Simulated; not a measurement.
System: rock-salt NaBr. Method: HSE06-D3(BJ) (plane waves, PAW).

Input:

Input:
```yaml
crystal:
  lattice:
    - [0.0, 2.9384077358, 2.9384077358]
    - [2.9384077358, 0.0, 2.9384077358]
    - [2.9384077358, 2.9384077358, 0.0]
  atoms:
    - { symbol: Na, position: [0.0, 0.0, 0.0] }
    - { symbol: Br, position: [0.5, 0.5, 0.5] }
basis:
  ecutwfc: 460
  ecutrho_ratio: 4
  xc_grid: 2
kpoints:
  mp_grid: { grid: [8, 8, 8] }
hamiltonian:
  xc: hse06
  dispersion: d3bj
  pseudopotentials: { kind: paw }
scf:
  occupations: { method: fermi_dirac, width: 0.01 }
  convergence: { dr2_threshold: 0.0000000002 }
output:
  forces: true
  stress: true
  eigenvalues: true
```

From the output:

```
WARN output.stress: scf.exx.energy_threshold = 1e-6 eV is looser than the 2e-8 eV advised for a stress under a hybrid functional (1e-8 eV for each atom of the …
Crystal: 2 atoms, lattice volume = 50.742 Å³
Basis set: ecut = 460 eV, 1139 PW (Γ), exchange–correlation on 60×60×60 points (8 copies of the dense FFT grid, shifted against one another)
Bands: 12, of which v1, the nominal top of the filled ones, is band 8 counted from 1 (7 counted from 0)
Symmetry: 48 space group operations
Space group: Fm-3m (ITA 225), of the structure as read, at distance tolerance 3.7e-5 Å
k-points: 29 of 512
SCF iter   1: F=—  HF=-4273.347243 eV  |F-HF|=—  |Δ(HF+E_count)|=         —  Δρ=1.39e-3  dr2=1.49e-3
SCF iter   2: F=-4273.346652 eV  HF=-4273.346647 eV  |F-HF|=5.37e-6  |Δ(HF+E_count)|=   5.96e-4  Δρ=1.75e-4  dr2=7.13e-6
Crystal: 2 atoms, lattice volume = 50.742 Å³
Initial density: handed on by an earlier stage of this run
  ...
Crystal: 2 atoms, lattice volume = 50.742 Å³
SCF iter   4: F=—  HF=-4275.540713 eV  |F-HF|=—  |Δ(HF+E_count)|=   4.57e-9  Δρ=4.57e-7  dr2=2.93e-10
SCF iter   5: F=-4275.540713 eV  HF=-4275.540713 eV  |F-HF|=1.22e-10  |Δ(HF+E_count)|=   1.65e-9  Δρ=4.81e-7  dr2=1.44e-10
SCF 3 converged in 5 iterations: F = -4275.540713 eV  dr2 = 1.44e-10
Free energy (F): -4275.540713 eV
Internal energy: -4275.540713 eV  (E = F + TS)
E sigma→0 (E₀):  -4275.540713 eV
Fermi energy:    3.739909 eV
--- Forces (eV/Å), atoms counted from 1 ---
  atom   1  Na    -0.00000000     0.00000000    -0.00000000
  atom   2  Br     0.00000000    -0.00000000     0.00000000
--- Stress (GPa, compression-positive) ---
       -0.596991      -0.000000       0.000000
        0.000000      -0.596991       0.000000
        0.000000      -0.000000      -0.596991
  P = ⅓ Tr σ = -0.5970 GPa (-5.970 kbar)
```

The cell is one volume of an energy–volume scan, off the minimum.

The PAW data were made under PBE.

Cost on a shared machine: around 100 core-seconds (rough).
